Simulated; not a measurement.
System: cubic perovskite BaSnO3. Method: PBEsol+SOC (plane waves, PAW).

The input as run:

Input:
```yaml
crystal:
  lattice:
    - [4.0661039254, 0.0, 0.0]
    - [0.0, 4.0661039254, 0.0]
    - [0.0, 0.0, 4.0661039254]
  atoms:
    - { symbol: Ba, position: [0.0, 0.0, 0.0] }
    - { symbol: Sn, position: [0.5, 0.5, 0.5] }
    - { symbol: O, position: [0.5, 0.0, 0.5] }
    - { symbol: O, position: [0.0, 0.5, 0.5] }
    - { symbol: O, position: [0.5, 0.5, 0.0] }
basis:
  ecutwfc: 520
  ecutrho_ratio: 4
  xc_grid: 2
kpoints:
  mp_grid: { grid: [8, 8, 8] }
hamiltonian:
  xc: pbesol
  dispersion: none
  pseudopotentials: { kind: paw }
scf:
  occupations: { method: fermi_dirac, width: 0.01 }
  convergence: { dr2_threshold: 0.0000000005 }
output:
  forces: true
  stress: true
  eigenvalues: true
magnetization:
  noncollinear: true
  spin_orbit: true
```

Problem. How many irreducible k-points, plane waves at Γ does the program set up, and what pressure does the run end with?

Solution. 35 irreducible k-points, 1839 plane waves at Γ; P = 6.82 GPa, so the cell is compressed and would expand at this level.

Excerpt of the program's output:

```
Crystal: 5 atoms, lattice volume = 67.226 Å³
Basis set: ecut = 520 eV, 1839 PW (Γ), exchange–correlation on 64×64×64 points (8 copies of the dense FFT grid, shifted against one another)
Bands: 52, of which v1, the nominal top of the filled ones, is band 42 counted from 1 (41 counted from 0)
Symmetry: 48 space group operations + 48 with time reversal
k-points: 35 of 512
Initial density: superposition of atomic densities (chi_scale 0.1, normalization cell, long waves kept (reshape's long-wave potential 0.00 eV rms))
Functional: x = pbesol(κ = 0.804, μ = 0.12345679012345678), c = pbesol(β = 0.046)
spin=Noncollinear: Resta preconditioning applied to the charge; magnetization (m_x, m_y, m_z) channels mix plain (no charge-response kernel on spin).
SCF 1 converged in 9 iterations: F = -13505.443692 eV  dr2 = 3.09e-11
SCF converged after 9 iterations
Free energy (F): -13505.443692 eV
Internal energy: -13505.443692 eV  (E = F + TS)
E sigma→0 (E₀):  -13505.443692 eV
Fermi energy:    11.336152 eV
--- Forces (eV/Å), atoms counted from 1 ---
  atom   1  Ba    -0.00000000     0.00000000    -0.00000000
  atom   2  Sn     0.00000000    -0.00000000    -0.00000000
  atom   3  O      0.00000000    -0.00000000     0.00000000
  atom   4  O      0.00000000    -0.00000000    -0.00000000
  atom   5  O     -0.00000000     0.00000000    -0.00000000
--- Stress (GPa, compression-positive) ---
        6.817576       0.000000       0.000000
       -0.000000       6.817576       0.000000
        0.000000       0.000000       6.817576
  P = ⅓ Tr σ = 6.8176 GPa (68.176 kbar)
```

The cell is one volume of an energy–volume scan, off the minimum.

The PAW data were made under PBE.

Note: this is a single-point run with the cubic cell and atoms held fixed; distorted structures were not tried.

Cost on a shared machine: roughly 30 core-seconds.
